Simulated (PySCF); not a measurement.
C5H5O (charge +1).
SMILES with atom numbers: `[cH:1]1[cH:2][cH:3][o+:4][cH:5][cH:6]1` (hydrogens: H7 on C1; H8 on C2; H9 on C3; H10 on C5; H11 on C6)

Computed with PBE0/6-31+G* geometry optimisation, gas phase in PySCF 2.14.0.

(1) List the bond lengths and angles at this level.

## Answers

(1) 
| bond | length (Å) |
| --- | --- |
| C1–C2, C1–C6 | 1.398 |
| C2–C3, C5–C6 | 1.373 |
| C3–O4, O4–C5 | 1.324 |
| C1–H7 | 1.087 |
| C2–H8, C6–H11 | 1.085 |
| C3–H9, C5–H10 | 1.084 |

Bonds in one row agree within 0.01 Å and their mean is given. A selection of angles:
| angle | degrees |
| --- | --- |
| C2–C1–C6 | 119.6 |
| C2–C1–H7 | 120.2 |
| C1–C2–C3 | 118.1 |
| C1–C2–H8 | 122.3 |
| C3–C2–H8 | 119.6 |
| C2–C3–O4 | 121.2 |
| C2–C3–H9 | 126.5 |
| O4–C3–H9 | 112.3 |
| C3–O4–C5 | 121.8 |

C1 (aromatic CH carbon) is planar (angles 120.2°, 120.2° and 119.6°, sum 360.0°, 0.00 Å off the plane of its three neighbours). C3 (aromatic CH next to a ring oxygen) is planar (angles 126.5°, 121.2° and 112.3°, sum 360.0°, 0.00 Å off the plane of its three neighbours). The 6 heavy atoms lie in one plane (0.000 Å rms). The 6-membered ring C1–C2–C3–O4–C5–C6 has internal angles of 118.1° to 121.8° (sum 720°, against 720° for a flat polygon); it is planar, 0.00 Å rms from its mean plane, widest ring torsion 0°. The C–C distances run from 1.373 Å (C2–C3, aromatic) to 1.398 Å (C1–C6, aromatic), a spread of 0.025 Å. C2 (aromatic CH carbon) is planar (angles 122.3°, 119.6° and 118.1°, sum 360.0°, 0.00 Å off the plane of its three neighbours).

Point group: C2v (tolerance 0.08 Å). Stationary, but not proved a minimum. Geometry: PBE0/6-31+G*; no solvent, vibrations or thermal averaging.

Hardware: Arm Neoverse V1, one thread, no GPU, shared host with 32 logical CPUs at a one-minute load of 16. Cost: 20 s wall, 0.51 GiB resident at most. This is the geometry optimisation.
